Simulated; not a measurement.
Rock-salt RbF was calculated with PBE (plane waves, PAW).

A relaxed, unreconstructed slab of the (110) face has 16 atoms, two equal faces of 23.342 Å² each and an energy of -32625.0577 eV. A bulk cell of 4 atoms with the same orientation and in-plane k mesh has -8156.4967 eV. Energies are extrapolated to zero smearing.

Run with plane-wave cutoff 500 eV, 6×8×1 k mesh (along the axes of the cell as run), gaussian smearing 0.02 eV, scalar-relativistic PAW data made under PBE.

Worked out: γ = (E_slab − N E_bulk per atom)/2A = [-32625.0577 − 16 × (-8156.4967/4)]/(2 × 23.342) = 0.0199 eV/Å². With 16.022 J/m² per eV/Å² this is 0.32 J/m², or 0.46 eV per surface cell and face.
